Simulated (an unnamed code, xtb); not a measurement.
One start, two levels: SiCl4 (intended: SMILES Cl[Si](Cl)(Cl)Cl), all coordinates scaled by 1.25.

```xyz
5

Cl     1.1368    -2.2184    -0.3433
Si    -0.0028     0.0011    -0.0040
Cl    -2.1131    -0.3391     1.3209
Cl     1.5385     1.5361     1.2614
Cl    -0.5594     1.0203    -2.2351
```
Charge 0, spin multiplicity 1.

With GFN2-xTB as run in xtb the first stationary point (minimum) lies 385.5 kJ/mol below the start; the intended bonds are there; point group Td.

What does B3LYP (VWN5)/def2-TZVP, restricted as run in the unnamed code give from the same start?

The same connectivity: the first stationary point (minimum) lies 467.7 kJ/mol below the start; the intended bonds are there; point group Td.
Distances (Å): Cl1–Si2 2.036, Si2–Cl3 2.036, Si2–Cl4 2.036, Si2–Cl5 2.036; angles (°): Cl1–Si2–Cl3 109.5, Cl1–Si2–Cl4 109.5, Cl1–Si2–Cl5 109.5, Cl3–Si2–Cl4 109.5, Cl3–Si2–Cl5 109.5, Cl4–Si2–Cl5 109.5.  Bonds are judged by distance (1.2 times the sum of covalent radii, 1.32 for bridging hydrogen, 1.5 where pieces are held stiffly; atoms across a flat four-ring of two O, N, S or halogen bridges, and doubly bridged s-block atoms, are not joined).
